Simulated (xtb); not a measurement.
C4H3S, quartet, geometry from GFN2-xTB of the parent state (a state made from the parent by changing its charge; the spin is typed, not shown lowest); GFN0-xTB (xtb 6.7.1).

Here is a job for xtb.
```
$ xtb mol.xyz --gfn 0 --chrg 0 --uhf 3 --json

# file mol.xyz
8

S     -0.00537468    -0.04815724     1.21841919
C      0.01986202     1.30772605    -0.16320033
C     -0.01696070    -1.17565525    -0.08708173
C      0.01720962     0.81295480    -1.37105401
C     -0.00405720    -0.62093181    -1.32562868
H      0.03299419     2.30566269     0.24093354
H     -0.03341327    -2.22952851     0.16092592
H     -0.00990838    -1.25018105    -2.21477794
```

Write the output that xtb gives for this input, abridged.


```
   ID    Z sym.   atoms
    1   16 S      1
    2    6 C      2-5
    3    1 H      6-8

           -------------------------------------------------
          |                Calculation Setup                |
           -------------------------------------------------

           -------------------------------------------------
          |                 G F N 0 - x T B                 |
           -------------------------------------------------

          ...................................................
          :                      SETUP                      :
          :.................................................:
          :  # basis functions                  32          :
          :  # atomic orbitals                  31          :
          :  # shells                           17          :
          :  # electrons                        25          :
          :  electronic temp.          300.0000000     K    :
          :  accuracy                    1.0000000          :
          :  -> integral cutoff          0.2500000E+02      :
          :  -> integral neglect         0.1000000E-07      :
          ...................................................

         :::::::::::::::::::::::::::::::::::::::::::::::::::::
         ::                     SUMMARY                     ::
         :::::::::::::::::::::::::::::::::::::::::::::::::::::
         :: total energy             -13.090772776625 Eh    ::
         :: gradient norm              0.150997847742 Eh/a0 ::
         :: HOMO-LUMO gap              1.018467865463 eV    ::
         ::.................................................::
         :: H0 energy                -13.274641574503 Eh    ::
         :: repulsion energy           0.194927614311 Eh    ::
         :: electrostat energy        -0.008730370608 Eh    ::
         :: -> Gsolv                   0.000000000000 Eh    ::
         ::    -> Gsasa                0.000000000000 Eh    ::
         ::    -> Gshift               0.000000000000 Eh    ::
         :: dispersion energy         -0.002328445826 Eh    ::
         :: short-range corr.          0.000000000000 Eh    ::
         :: add. restraining           0.000000000000 Eh    ::
         :: total charge              -0.000000000000 e     ::
         :::::::::::::::::::::::::::::::::::::::::::::::::::::

           -------------------------------------------------
          |                Property Printout                |
           -------------------------------------------------

    * Orbital Energies and Occupations

         #    Occupation            Energy/Eh            Energy/eV
      -------------------------------------------------------------
         1        2.0000           -0.7438890             -20.2423
         2        2.0000           -0.6424059             -17.4808
         3        2.0000           -0.6220968             -16.9281
         4        2.0000           -0.5924142             -16.1204
         5        2.0000           -0.5764336             -15.6856
         6        2.0000           -0.5464337             -14.8692
         7        2.0000           -0.4984502             -13.5635
         8        2.0000           -0.4916206             -13.3777
         9        2.0000           -0.4847581             -13.1909
        10        2.0000           -0.4747589             -12.9188
        11        2.0000           -0.4268835             -11.6161
        12        1.0000           -0.4057437             -11.0408
        13        1.0000           -0.3941929             -10.7265
        14        1.0000           -0.2744158              -7.4672 (HOMO)
        15                         -0.2369878              -6.4488 (LUMO)
        16                         -0.2008009              -5.4641
        17                         -0.1448774              -3.9423
        18                         -0.1158329              -3.1520
        19                         -0.1068492              -2.9075
        20                         -0.1030087              -2.8030
        21                         -0.0066651              -0.1814
        22                          0.0033684               0.0917
        23                          0.0342637               0.9324
        24                          0.0962102               2.6180
        25                          0.1581441               4.3033
       ...                                ...                  ...
        31                          0.6580042              17.9052
      -------------------------------------------------------------
                  HL-Gap            0.0374280 Eh            1.0185 eV
             Fermi-level            0.0000000 Eh            0.0000 eV

     #   Z          covCN         q      C6AA      α(0)
     1  16 S        2.100     0.051   136.465    19.696
     2   6 C        2.949    -0.075    31.476     9.173
     3   6 C        2.910    -0.175    34.315     9.575
     4   6 C        2.033    -0.105    34.515     9.477
     5   6 C        3.103     0.005    29.264     8.838
     6   1 H        0.926     0.101     1.777     2.085
     7   1 H        0.925     0.116     1.648     2.008
     8   1 H        0.925     0.083     1.947     2.182

 Mol. C6AA /au·bohr⁶  :       1476.742334
 Mol. C8AA /au·bohr⁸  :      47509.720267
 Mol. α(0) /au        :         63.034315

Wiberg/Mayer (AO) data.
largest (>0.10) Wiberg bond orders for each atom

 ---------------------------------------------------------------------------
     #   Z sym  total        # sym  WBO       # sym  WBO       # sym  WBO
 ---------------------------------------------------------------------------
     1  16 S    2.584 --     3 C    1.402     2 C    0.829     4 C    0.207
                             5 C    0.134
     2   6 C    3.759 --     4 C    1.721     6 H    0.966     1 S    0.829
                             5 C    0.174
     3   6 C    3.746 --     1 S    1.402     5 C    1.215     7 H    0.965
                             4 C    0.112
     4   6 C    3.355 --     2 C    1.721     5 C    1.293     1 S    0.207
                             3 C    0.112
     5   6 C    3.790 --     4 C    1.293     3 C    1.215     8 H    0.966
                             2 C    0.174     1 S    0.134
     6   1 H    0.989 --     2 C    0.966
     7   1 H    0.981 --     3 C    0.965
     8   1 H    0.991 --     5 C    0.966
 ---------------------------------------------------------------------------

Topologies differ in total number of bonds
Writing topology from bond orders to xtbtopo.mol

 dipole moment from electron density (au)
     X       Y       Z
  -0.0107  -0.4081   1.2284  total (Debye):    3.290

           -------------------------------------------------
          | TOTAL ENERGY              -13.090772776625 Eh   |
          | GRADIENT NORM               0.150997847742 Eh/α |
          | HOMO-LUMO GAP               1.018467865463 eV   |
           -------------------------------------------------

normal termination of xtb
```
